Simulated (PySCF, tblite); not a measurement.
# C₃H₈S: deprotonation

What do calculations give for the deprotonation of C₃H₈S (`CC(C)S`)?

Computed with tblite 0.8.0 and PySCF 2.14.0 and routines of our own; the level stands in each step. Atoms count from 0.

## 1. The system as given

12 atoms, charge 0, multiplicity 1; geometry from: start built from the parent or by distance geometry.

## 2. Optimising the geometry with GFN2-xTB

The job: settings as JSON, then the geometry in Å.

```
{"job": {"kind": "relax", "xc": "GFN2-xTB", "basis": "xTB"}, "charge": 0, "multiplicity": 1}
C      0.620900     1.038200    -0.501700
C      0.081000     0.045900     0.485400
C     -1.217500    -0.528000     0.072400
S      1.289500    -1.214900     0.919400
H     -0.016300     1.959300    -0.315400
H      0.561500     0.691500    -1.544900
H      1.648500     1.264500    -0.239200
H     -0.086900     0.632100     1.449300
H     -1.325900    -0.449300    -1.039600
H     -1.336300    -1.598200     0.320700
H     -2.099500     0.011800     0.503000
H      1.883500    -1.854300    -0.161400
```

Run with:

```console
> OMP_NUM_THREADS=1 python redox_run.py task.json out
```

One launch serves the whole session: the jobs run in the order shown.

Output:

```text
step      E/eV     max force
  0    -373.45870    2.566
  1    -373.65845    1.083
  2    -373.73541    0.841
  3    -373.79536    0.613
  4    -373.84387    0.610
  5    -373.86900    0.582
  6    -373.88580    0.361
  7    -373.89646    0.363
  8    -373.90567    0.394
  9    -373.91432    0.244
 10    -373.92114    0.224
 11    -373.92938    0.310
 12    -373.94088    0.498
 13    -373.95259    0.475
 14    -373.96113    0.229
 15    -373.96594    0.190
 16    -373.96935    0.222
 17    -373.97394    0.304
 18    -373.97793    0.224
 19    -373.98065    0.123
 20    -373.98274    0.127
 21    -373.98520    0.190
 22    -373.98802    0.215
 23    -373.99108    0.154
 24    -373.99429    0.161
 25    -373.99786    0.164
 26    -374.00261    0.221
 27    -374.00995    0.267
 28    -374.02046    0.263
 29    -374.02944    0.240
 30    -374.03382    0.167
 31    -374.03744    0.235
 32    -374.03876    0.231
 33    -374.04255    0.170
 34    -374.04467    0.096
 35    -374.04655    0.076
 36    -374.04753    0.078
 37    -374.04874    0.085
 38    -374.04952    0.076
 39    -374.05033    0.058
 40    -374.05084    0.054
 41    -374.05139    0.051
 42    -374.05203    0.080
 43    -374.05268    0.088
 44    -374.05322    0.061
 45    -374.05361    0.045
 46    -374.05388    0.042
 47    -374.05411    0.044
 48    -374.05435    0.046
 49    -374.05458    0.037
 50    -374.05476    0.034
 51    -374.05491    0.030
 52    -374.05505    0.031
 53    -374.05524    0.037
 54    -374.05548    0.049
 55    -374.05576    0.051
 56    -374.05605    0.042
 57    -374.05636    0.056
 58    -374.05670    0.063
 59    -374.05705    0.060
 60    -374.05736    0.049
 61    -374.05764    0.047
 62    -374.05787    0.045
 63    -374.05803    0.028
 64    -374.05811    0.019
 65    -374.05815    0.012
 66    -374.05817    0.012
 67    -374.05818    0.008
```

Along the way: (not every step is listed)

```
step  energy from step 0 (eV)  largest force (eV/Å)
   0                   0.0000                2.5662
   1                  -0.1997                1.0831
   2                  -0.2767                0.8412
   3                  -0.3367                0.6130
   4                  -0.3852                0.6103
   5                  -0.4103                0.5822
   6                  -0.4271                0.3612
   7                  -0.4378                0.3626
   8                  -0.4470                0.3941
  13                  -0.4939                0.4747
  18                  -0.5192                0.2243
  23                  -0.5324                0.1535
  28                  -0.5618                0.2630
  33                  -0.5838                0.1699
  38                  -0.5908                0.0758
  43                  -0.5940                0.0879
  48                  -0.5956                0.0456
  53                  -0.5965                0.0373
  58                  -0.5980                0.0632
  62                  -0.5992                0.0447
  63                  -0.5993                0.0285
  64                  -0.5994                0.0187
  65                  -0.5994                0.0124
  66                  -0.5995                0.0116
  67                  -0.5995                0.0081
```

Close pairs (by a distance rule), those that changed most:

```
  bond  before (Å)  after (Å)  change (Å)
S3–H11       1.389      1.332      -0.058
 C1–H7       1.141      1.093      -0.048
 C0–H4       1.135      1.089      -0.047
 C1–C2       1.479      1.519      +0.041
 C1–S3       1.800      1.839      +0.039
C2–H10       1.120      1.088      -0.032
 C2–H8       1.120      1.089      -0.031
 C0–C1       1.500      1.520      +0.019
```

The end geometry stands in the next job.

## 3. Infrared spectrum with GFN2-xTB

The job: settings as JSON, then the geometry in Å.

```
{"job": {"kind": "ir", "xc": "GFN2-xTB", "basis": "xTB"}, "charge": 0, "multiplicity": 1}
C      0.625389     1.111581    -0.400570
C      0.118776     0.030195     0.539029
C     -1.194009    -0.576612     0.073546
S      1.386811    -1.284992     0.746777
H     -0.091375     1.929675    -0.443954
H      0.757182     0.713915    -1.405632
H      1.579595     1.502951    -0.055626
H      0.010603     0.433222     1.549113
H     -1.087631    -0.989722    -0.928319
H     -1.507258    -1.372695     0.744845
H     -1.969829     0.186339     0.051993
H      1.374143    -1.685227    -0.523258
```

Output:

```text
mode    cm-1     km/mol
  1     195.2     16.08
  2     220.5     20.99
  3     233.4      0.12
  4     303.0      5.89
  5     320.5      0.43
  6     413.2      1.11
  7     640.0      0.51
  8     818.3     13.27
  9     929.3      0.97
 10     948.7      1.24
 11     975.7      0.03
 12    1088.0     21.28
 13    1143.5      5.23
 14    1171.0      7.73
 15    1248.3     22.45
 16    1297.5      4.59
 17    1405.0      9.32
 18    1416.6      3.74
 19    1485.3      2.38
 20    1487.7      0.01
 21    1492.8      7.39
 22    1498.3      4.50
 23    2432.5    134.03
 24    2961.6     14.31
 25    3019.6      1.53
 26    3022.2     10.76
 27    3023.9     62.65
 28    3028.3     41.82
 29    3042.9     18.07
 30    3043.4     17.42
ZPE 265.009  H(298)-E 283.295  G(298)-E 189.435 kJ/mol  S 314.81 J/(mol K)
```

Which atoms move in the most intense modes:

```
cm⁻¹  km/mol                                atoms
 220    21.0                             H11 53 %
1088    21.3  H7 19 %, H4 14 %, H10 14 %, C1 13 %
1248    22.4                     H7 67 %, C1 15 %
2432   134.0                             H11 97 %
3024    62.6           H10 39 %, H5 37 %, H8 10 %
3028    41.8  H10 32 %, H5 22 %, H8 22 %, H4 19 %
3043    18.1                              H6 91 %
3043    17.4                              H9 91 %
```

## 4. Optimising the geometry at PBE0-D3(BJ)/ma-def2-SVP

The job, as its differences from that of step 3:

```diff
@@ -1,2 +1,2 @@
-{"job": {"kind": "ir", "xc": "GFN2-xTB", "basis": "xTB"}, "charge": 0, "multiplicity": 1}
+{"job": {"xc": "PBE0", "basis": "ma-def2-SVP", "d3": "d3bj", "grid": 1, "kind": "geom"}, "charge": 0, "multiplicity": 1}
 C      0.625389     1.111581    -0.400570
```

Output:

```text
step   0  E = -516.84416920  max force = 0.012451
step   1  E = -516.84549427  max force = 0.003073
step   2  E = -516.84552742  max force = 0.000192
step   3  E = -516.84552729  max force = 0.000140
optimisation converged
```

Wall time 24 s (1 thread of Arm Neoverse V1, shared host); peak memory 0.46 GiB.

Step by step:

```
step  energy from step 0 (eV)  largest force component (eV/Å)
   0                   0.0000                          0.6403
   1                  -0.0361                          0.1580
   2                  -0.0370                          0.0099
   3                  -0.0370                          0.0072
```

Distances of close pairs at the start and the end, largest changes first:

```
  bond  before (Å)  after (Å)  change (Å)
S3–H11       1.332      1.352      +0.020
C2–H10       1.088      1.103      +0.014
 C0–H4       1.089      1.103      +0.014
 C2–H8       1.089      1.102      +0.013
 C0–H5       1.089      1.102      +0.013
 C2–H9       1.087      1.099      +0.012
 C0–H6       1.088      1.099      +0.012
 C1–H7       1.093      1.103      +0.010
```

The end geometry stands in the next job.

```
                         at the end point                value
  point group (found at 0.08 Å tolerance)                   Cs
rotational constants (GHz, main isotopes)  7.892, 4.406, 3.155
                        dipole moment (D)                 1.86
```

## 5. Harmonic vibrations (C3H8S): PBE0-D3(BJ)/ma-def2-SVP

The job: settings as JSON, then the geometry in Å.

```
{"job": {"xc": "PBE0", "basis": "ma-def2-SVP", "d3": "d3bj", "grid": 2, "kind": "hessian"}, "charge": 0, "multiplicity": 1}
C      0.619147     1.121441    -0.385839
C      0.137667     0.000125     0.521062
C     -1.201338    -0.573670     0.085857
S      1.406850    -1.307487     0.720635
H     -0.124701     1.934471    -0.421811
H      0.765033     0.757324    -1.415845
H      1.573893     1.539053    -0.036360
H      0.044737     0.386252     1.550415
H     -1.131656    -1.008322    -0.924640
H     -1.542259    -1.362751     0.770862
H     -1.968491     0.217600     0.055898
H      1.421187    -1.705436    -0.571165
```

Output:

```text
coarse grid: 9848 points
cycle   1  E = -516.7661400151  dE =  1.035e-01  |g| = 2.913e-01  |ddm| = 3.531e+00
cycle   2  E = -516.7683770390  dE = -2.237e-03  |g| = 2.953e-01  |ddm| = 9.336e-01
cycle   3  E = -516.7921340804  dE = -2.376e-02  |g| = 2.413e-02  |ddm| = 4.802e-01
cycle   4  E = -516.7922191552  dE = -8.507e-05  |g| = 1.788e-02  |ddm| = 1.013e-01
cycle   5  E = -516.7923070915  dE = -8.794e-05  |g| = 2.822e-03  |ddm| = 3.236e-02
cycle   6  E = -516.7923089639  dE = -1.872e-06  |g| = 6.838e-04  |ddm| = 5.061e-03
final grid: 88352 points
cycle   7  E = -516.8454997172  dE = -1.722e-05  |g| = 7.553e-03  |ddm| = 5.777e-02
cycle   8  E = -516.8454899191  dE =  9.798e-06  |g| = 9.620e-03  |ddm| = 2.180e-02
cycle   9  E = -516.8455149797  dE = -2.506e-05  |g| = 7.603e-04  |ddm| = 1.422e-02
cycle  10  E = -516.8455151294  dE = -1.498e-07  |g| = 1.372e-04  |ddm| = 1.422e-03
cycle  11  E = -516.8455151340  dE = -4.631e-09  |g| = 2.225e-05  |ddm| = 2.449e-04
cycle  12  E = -516.8455151342  dE = -1.380e-10  |g| = 5.474e-06  |ddm| = 9.454e-05
cycle  13  E = -516.8455151342  dE = -7.390e-12  |g| = 1.078e-06  |ddm| = 1.578e-05
converged SCF energy = -516.8455151342

mode    cm-1
  1     207.4
  2     246.4
  3     272.8
  4     332.1
  5     343.3
  6     410.2
  7     634.2
  8     865.9
  9     919.1
 10     927.8
 11     956.0
 12    1103.5
 13    1153.1
 14    1185.1
 15    1288.4
 16    1323.7
 17    1386.8
 18    1399.3
 19    1453.7
 20    1459.5
 21    1469.2
 22    1475.9
 23    2701.4
 24    3046.2
 25    3049.4
 26    3081.1
 27    3134.3
 28    3139.4
 29    3166.3
 30    3167.3
ZPE 270.948  H(298)-E 288.778  G(298)-E 195.929 kJ/mol  S 311.42 J/(mol K)
```

Wall time 5.9 min (1 thread of Arm Neoverse V1, shared host); peak memory 1.6 GiB.

Zero-point energy 270.95 kJ/mol (xTB gave 265.01).

## 6. Single point (C3H8S): wB97X-D3(BJ)/ma-def2-TZVP

Geometry: PBE0-D3(BJ)/ma-def2-SVP.

The job, as its differences from that of step 5:

```diff
@@ -1,2 +1,2 @@
-{"job": {"xc": "PBE0", "basis": "ma-def2-SVP", "d3": "d3bj", "grid": 2, "kind": "hessian"}, "charge": 0, "multiplicity": 1}
+{"job": {"kind": "sp", "xc": "wB97X", "basis": "ma-def2-TZVP", "d3": "d3bj", "grid": 2}, "charge": 0, "multiplicity": 1}
 C      0.619147     1.121441    -0.385839
```

Output:

```text
coarse grid: 9848 points
cycle   1  E = -517.4558230043  dE =  2.625e-01  |g| = 2.701e-01  |ddm| = 2.259e+00
cycle   2  E = -517.4743206411  dE = -1.850e-02  |g| = 1.752e-01  |ddm| = 6.403e-01
cycle   3  E = -517.4809532370  dE = -6.633e-03  |g| = 3.561e-02  |ddm| = 2.175e-01
cycle   4  E = -517.4813251248  dE = -3.719e-04  |g| = 1.333e-02  |ddm| = 6.602e-02
cycle   5  E = -517.4813837336  dE = -5.861e-05  |g| = 3.685e-03  |ddm| = 1.885e-02
cycle   6  E = -517.4813892904  dE = -5.557e-06  |g| = 8.608e-04  |ddm| = 1.155e-02
final grid: 88352 points
cycle   7  E = -517.4750761921  dE = -3.623e-05  |g| = 3.204e-03  |ddm| = 3.675e-02
cycle   8  E = -517.4750774182  dE = -1.226e-06  |g| = 2.545e-03  |ddm| = 5.863e-03
cycle   9  E = -517.4750788673  dE = -1.449e-06  |g| = 2.410e-04  |ddm| = 2.016e-03
cycle  10  E = -517.4750788919  dE = -2.461e-08  |g| = 1.398e-04  |ddm| = 7.528e-04
cycle  11  E = -517.4750788974  dE = -5.463e-09  |g| = 2.493e-05  |ddm| = 1.921e-04
converged SCF energy = -517.4750788974
```

Wall time 8.4 s (1 thread of Arm Neoverse V1, shared host); peak memory 0.64 GiB.

## 7. Relaxing the molecule with GFN2-xTB

This step treats C3H7S−, `CC(C)[S-]`.

The job: settings as JSON, then the geometry in Å.

```
{"job": {"kind": "relax", "xc": "GFN2-xTB", "basis": "xTB"}, "charge": -1, "multiplicity": 1}
C      0.635400     1.115300    -0.391100
C      0.126900     0.008800     0.498000
C     -1.183900    -0.581300     0.089000
S      1.404400    -1.292900     0.700000
H     -0.127900     1.930600    -0.410500
H      0.754000     0.755600    -1.424600
H      1.574300     1.544900    -0.047400
H      0.056200     0.395300     1.555400
H     -1.122600    -1.015200    -0.925900
H     -1.551600    -1.365400     0.776200
H     -1.975400     0.213600     0.049000
```

Output:

```text
step      E/eV     max force
  0    -365.47530    2.178
  1    -365.56146    0.499
  2    -365.57283    0.305
  3    -365.58204    0.251
  4    -365.58634    0.232
  5    -365.58864    0.137
  6    -365.59023    0.141
  7    -365.59191    0.157
  8    -365.59314    0.118
  9    -365.59372    0.050
 10    -365.59393    0.039
 11    -365.59409    0.042
 12    -365.59433    0.067
 13    -365.59461    0.068
 14    -365.59480    0.043
 15    -365.59487    0.014
 16    -365.59489    0.013
 17    -365.59490    0.009
```

Along the way:

```
step  energy from step 0 (eV)  largest force (eV/Å)
   0                   0.0000                2.1783
   1                  -0.0862                0.4987
   2                  -0.0975                0.3053
   3                  -0.1067                0.2511
   4                  -0.1110                0.2320
   5                  -0.1133                0.1374
   6                  -0.1149                0.1407
   7                  -0.1166                0.1567
   8                  -0.1178                0.1180
   9                  -0.1184                0.0498
  10                  -0.1186                0.0386
  11                  -0.1188                0.0424
  12                  -0.1190                0.0668
  13                  -0.1193                0.0680
  14                  -0.1195                0.0433
  15                  -0.1196                0.0142
  16                  -0.1196                0.0129
  17                  -0.1196                0.0086
```

Close pairs (by a distance rule), those that changed most:

```
  bond  before (Å)  after (Å)  change (Å)
 C1–C2       1.495      1.528      +0.033
C2–H10       1.122      1.096      -0.026
 C1–H7       1.128      1.104      -0.024
 C1–S3       1.835      1.812      -0.023
 C0–H4       1.117      1.096      -0.021
 C0–C1       1.508      1.528      +0.020
 C2–H9       1.106      1.089      -0.017
 C2–H8       1.105      1.090      -0.016
```

The end geometry stands in the next job.

(Continued in part 2 of 3.)
